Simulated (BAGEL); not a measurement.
# HF/3-21G (density fitting with qzvpp-jkfit) run of PH2F (phosphinous fluoride(8ci,9ci))

What is the vertical ionisation energy of PH2F (phosphinous fluoride(8ci,9ci)) at HF/3-21G (density fitting with qzvpp-jkfit)? 

The calculation is run with BAGEL 1.2.2.

2 further runs of the same task are left out: 2 set aside as unsound or not needed. Runs told in other sessions of the task aren't counted.

## (1) The structure to begin with

PH2F has 4 atoms, charge 0, and is taken as a singlet. SMILES: `FP`. The coordinates come from a GFN2-xTB relaxation.

Bond lengths: F1–P2 1.632 Å, P2–H3 1.406 Å, P2–H4 1.406 Å. Angles: F1–P2–H3 93.5°, F1–P2–H4 93.5°, H3–P2–H4 91.6°.

## (2) A single-point energy at HF/3-21G (density fitting with qzvpp-jkfit)

Input file input.json:

```json
{ "bagel": [

{
  "title": "molecule",
  "basis": "3-21g",
  "df_basis": "qzvpp-jkfit",
  "angstrom": "true",
  "geometry": [
    { "atom": "F", "xyz": [       1.160540,       0.668850,      -0.222660 ] },
    { "atom": "P", "xyz": [      -0.072030,      -0.369080,      -0.479670 ] },
    { "atom": "H", "xyz": [      -1.053910,       0.574260,      -0.129560 ] },
    { "atom": "H", "xyz": [      -0.034600,      -0.874030,       0.831900 ] }
  ]
},

{ "title": "hf", "charge": 0 },

{ "title": "print", "file": "orbitals.molden", "orbitals": "true" }

]}
```

Run with:

```
BAGEL_NUM_THREADS=1 BAGEL input.json > input.out
```

Log:

```text
* using 1 threads per process

  ===============================================================
  ===============================================================

  *** Geometry ***

  { "atom" : "F", "xyz" : [      2.193103,      1.263943,     -0.420766 ] },
  { "atom" : "P", "xyz" : [     -0.136117,     -0.697460,     -0.906445 ] },
  { "atom" : "H", "xyz" : [     -1.991601,      1.085194,     -0.244833 ] },
  { "atom" : "H", "xyz" : [     -0.065385,     -1.651677,      1.572063 ] },

  Number of auxiliary basis functions:      241

  Since a DF basis is specified, we compute 2- and 3-index integrals:
    o Being stored without compression. Storage requirement is 0.001 GB

  Number of basis functions:       26
  Number of electrons      :       26

    * METHOD: MOLECULE                             0.04

  *** RHF ***

  === Nuclear Repulsion ===
    59.6290175423

      * DIIS with orbital gradients will be used.

  === RHF iteration (3-21g) ===
      0       -438.95894644          0.03414638           0.00
      1       -439.01433924          0.01971029           0.00
      2       -439.03315447          0.00151632           0.00
      3       -439.03359101          0.00037277           0.00
      4       -439.03362355          0.00005866           0.00
      5       -439.03362428          0.00001290           0.00
      6       -439.03362432          0.00000411           0.00
      7       -439.03362433          0.00000065           0.00
      8       -439.03362433          0.00000018           0.00
      9       -439.03362433          0.00000009           0.00
     10       -439.03362433          0.00000001           0.00
     11       -439.03362433          0.00000000           0.00
    * SCF iteration converged.

    * Permanent dipole moment:
           (    0.711295,     0.418997,    -0.122754) a.u.

    * METHOD: HF                                   0.08

    * METHOD: PRINT                                0.00

  ===============================================================
```

It took 0.24 s on 1 thread of Arm Neoverse V1, shared host.

## (3) The doublet cation

Input file calc.json:

```json
{ "bagel": [

{
  "title": "molecule",
  "basis": "3-21g",
  "df_basis": "qzvpp-jkfit",
  "angstrom": true,
  "geometry": [
    { "atom": "F", "xyz": [    1.160540,    0.668850,   -0.222660 ] },
    { "atom": "P", "xyz": [   -0.072030,   -0.369080,   -0.479670 ] },
    { "atom": "H", "xyz": [   -1.053910,    0.574260,   -0.129560 ] },
    { "atom": "H", "xyz": [   -0.034600,   -0.874030,    0.831900 ] }
  ]
},
{
  "title": "uhf",
  "charge": 1,
  "nopen": 1
},
{
  "title": "print",
  "file": "orbitals.molden",
  "orbitals": true
}

]}
```

Run with:

```
BAGEL_NUM_THREADS=1 BAGEL calc.json > calc.out
```

Log:

```text
* using 1 threads per process

  ===============================================================
  ===============================================================

  *** Geometry ***

  { "atom" : "F", "xyz" : [      2.193103,      1.263943,     -0.420766 ] },
  { "atom" : "P", "xyz" : [     -0.136117,     -0.697460,     -0.906445 ] },
  { "atom" : "H", "xyz" : [     -1.991601,      1.085194,     -0.244833 ] },
  { "atom" : "H", "xyz" : [     -0.065385,     -1.651677,      1.572063 ] },

  Number of auxiliary basis functions:      241

  Since a DF basis is specified, we compute 2- and 3-index integrals:
    o Being stored without compression. Storage requirement is 0.001 GB

  Number of basis functions:       26
  Number of electrons      :       26

    * METHOD: MOLECULE                             0.04

  *** Open-shell HF ***

  === Nuclear Repulsion ===
    59.6290175423

      * DIIS with orbital gradients will be used.

  === UHF iteration (3-21g) ===
      0       -438.54111698          0.07360122           0.00
      1       -438.62004106          0.05256352           0.01
      2       -438.64210944          0.03542111           0.01
      3       -438.65739351          0.00239013           0.01
      4       -438.65787853          0.00112598           0.01
      5       -438.65806496          0.00036817           0.01
      6       -438.65809597          0.00008235           0.01
      7       -438.65809988          0.00004094           0.01
      8       -438.65810138          0.00002443           0.01
      9       -438.65810193          0.00001403           0.01
     10       -438.65810204          0.00000459           0.01
     11       -438.65810204          0.00000298           0.01
     12       -438.65810204          0.00000152           0.01
     13       -438.65810204          0.00000052           0.00
     14       -438.65810204          0.00000014           0.01
     15       -438.65810204          0.00000004           0.01
     16       -438.65810204          0.00000003           0.01
     17       -438.65810204          0.00000002           0.01
     18       -438.65810204          0.00000001           0.00
     19       -438.65810204          0.00000001           0.01
    * SCF iteration converged.

    * S^2 (UHF) is 0.7549

    * Permanent dipole moment:
           (    1.454949,     1.150981,     0.191615) a.u.

    * METHOD: UHF                                  0.15

    * METHOD: PRINT                                0.00

  ===============================================================
```

Run time: 0.3 s. Hardware: 1 thread of Arm Neoverse V1, shared host.

## (4) Outcome

Level: HF/3-21G (density fitting with qzvpp-jkfit).

| quantity | value |
| --- | --- |
| singlet PH2F: total energy | -439.03362 Eh |
| singlet PH2F: dipole moment | 2.12 D |
| singlet PH2F: HOMO energy | -11.03 eV |
| singlet PH2F: LUMO energy | 3.58 eV |
| singlet PH2F: HOMO–LUMO gap | 14.61 eV |
| doublet cation: total energy | -438.65810 Eh |
| doublet cation: ⟨S²⟩ | 0.755 |
| vertical ionisation energy (to the doublet cation) | 10.218 eV |

The vertical ionisation energy comes to 10.22 eV (236 kcal/mol). The negative HOMO energy of the first species, 11.03 eV, lies 0.81 eV above that difference.
